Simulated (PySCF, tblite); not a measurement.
chlorine monofluoride and carbon monoxide

A gas-phase complex of chlorine monofluoride and carbon monoxide; neutral, singlet. The structure comes from a short search (6 tight-binding starts) and was relaxed by PBE0-D3(BJ)/def2-TZVPD; another way of binding may lie lower. No frequency run checks that it is a minimum.

```tsv
part	name	SMILES	atoms	charge	multiplicity
1	chlorine monofluoride	FCl	1–2	0	1
2	carbon monoxide	[C-]#[O+]	3–4	0	1
```

Coordinates in Å:
```
Cl1     0.710    0.651   -0.189
F2     -0.649   -0.434    0.172
C3      2.052    1.723   -0.544
O4      2.915    2.414   -0.773
```

```tsv
contact	kind (by geometry)	distance (Å)	angle (°)
Cl1···C3	bond	1.753	-
F2–Cl1···O4	halogen bond	2.883	180
```

The parts are joined by the bond Cl1–C3, so these are energies of forming such bonds; deforming the relaxed parts to their shape in the adduct costs 6.2 kcal/mol, which the interaction energies leave out.

Interaction energies are complex less parts, with the parts frozen as they stand in it; counterpoise-corrected, in kcal/mol (PySCF).

(1) How strongly do the parts interact, level by level?

(2) What holds them together? Decompose the wB97M-D3(BJ)/def2-TZVPD energy: frozen parts, their antisymmetrised product, then relaxation.

The parts were also relaxed and run alone, at the levels used for the complex: shieldings by PBE0/pcSseg-2; core levels by delta-SCF with SCAN, pcX-2 on the ionised atom and pcseg-1 elsewhere, spin-free X2C (2p3/2 is the spin-free 2p value less a third of a first-order spin-orbit splitting).

(3) How do these values change when the complex forms?

Answers

(1) 
```
                  level  interaction  superposition error removed
wB97M-D3(BJ)/def2-TZVPD         0.56                        -0.39
 PBE0-D3(BJ)/def2-TZVPD       -11.62                        -0.44
```

(2) electrostatic -112.1, Pauli repulsion +262.0, orbital relaxation -148.8, dispersion correction -0.9 kcal/mol, which sum to the value before the counterpoise correction; the Pauli term holds the exchange-correlation of the frozen density too. Of the attraction, 57 % is orbital relaxation, 43 % is electrostatic, 0 % is dispersion correction.

(3) 
| property | alone | in the complex | change |
| --- | --- | --- | --- |
| F2–Cl1 bond (Å) | 1.619 | 1.777 | +0.157 |
| shielding of Cl1 (ppm) | -496.3 | 603.6 | +1099.9 |
| shielding of C3 (ppm) | -16.7 | 27.9 | +44.6 |
| shielding of O4 (ppm) | -80.6 | 28.2 | +108.9 |
| shielding of F2 (ppm) | 678.1 | 39.7 | -638.4 |
| Cl1 2p3/2 core level (eV) | 209.43 | 209.03 | -0.40 |
| O4 1s core level (eV) | 542.51 | 542.19 | -0.32 |

Run times: on one thread of Intel Xeon 6975P-C, for example, PBE0/pcSseg-2 NMR shielding in PySCF, 8.2 s. The hosts were shared with other jobs, which can slow a run.
